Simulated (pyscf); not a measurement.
Hydrogen abstraction: H₃Si–PH₂ (SMILES [SiH3]P) + H• (SMILES [H]) -> •H₂Si–PH₂ (SMILES [SiH2]P) + H₂ (SMILES [H][H])

Gas phase, doublet surface, charge 0. Bonds broken: Si2–H5. Bonds formed: H5–H8. Single points on ωB97X-D3(BJ)/def2-SVP structures (PySCF, gas phase).

Transition state (Å):

```xyz
8

P     -1.5913    -0.8343     0.9264
Si    -0.2335     0.5832    -0.1760
H     -1.1754    -1.9744     0.1805
H     -2.7160    -0.5656     0.0946
H     -0.3136     0.4019    -1.7291
H     -0.6223     1.9846     0.1550
H      1.1740     0.3410     0.2541
H     -0.3828     0.2503    -2.9930
```

One imaginary mode, 866i cm⁻¹; descent along it reached the two sides named.

| bond | change | reactant side (Å) | saddle | product side |
|---|---|---|---|---|
| Si2–H5 | breaks | 1.492 | 1.566 | 3.3 |
| H5–H8 | forms | 3.6 | 1.275 | 0.761 |

Electronic energies relative to the separated reactants (kJ/mol):

| level | barrier | reaction energy | reverse barrier |
|---|---|---|---|
| ωB97X-D3(BJ)/def2-TZVP | 16.8 | -58.9 | 75.7 |
| PBE/def2-TZVP | -2.1 | -72.2 | 70.1 |
| r²SCAN/def2-TZVP | -7.0 | -77.4 | 70.4 |
| B3LYP-D3(BJ)/def2-TZVP | -2.2 | -76.3 | 74.1 |
| PBE0-D3(BJ)/def2-TZVP | 4.7 | -64.5 | 69.2 |
| M06-2X/def2-TZVP | 18.9 | -71.4 | 90.3 |
| ωB97M-D3(BJ)/def2-TZVP | 16.8 | -58.9 | 75.7 |
| HF/def2-TZVP | 48.1 | -38.1 | 86.3 |

With ωB97M-D3(BJ)/def2-TZVP energies and thermal terms (ideal gas, 1 atm, RRHO with modes under 100 cm⁻¹ raised to 100, one conformer, R ln 2 for chiral ones without a mode under 150 cm⁻¹), in kJ/mol:

| T (K) | ΔH‡ | ΔG‡ | ΔH | ΔG |
|---|---|---|---|---|
| 298 | 10.9 | 36.7 | -55.5 | -61.1 |
| 600 | 9.8 | 63.3 | -55.5 | -67.0 |
| 900 | 9.3 | 90.2 | -57.3 | -72.4 |
| 1200 | 8.7 | 117.3 | -60.1 | -77.0 |

At PBE, r²SCAN, B3LYP-D3(BJ) this geometry lies under the reactants; that is no barrier but a single point on another level's saddle; such a level's own saddle, if it has one, lies nearer that side and is low. •H₂Si–PH₂ lies 30.3 kJ/mol over its isomer H₃Si–PH• (electronic energy, ωB97M-D3(BJ)/def2-TZVP). One saddle was located; it need not be the lowest between these sides. The angle at the transferred H is 180°.
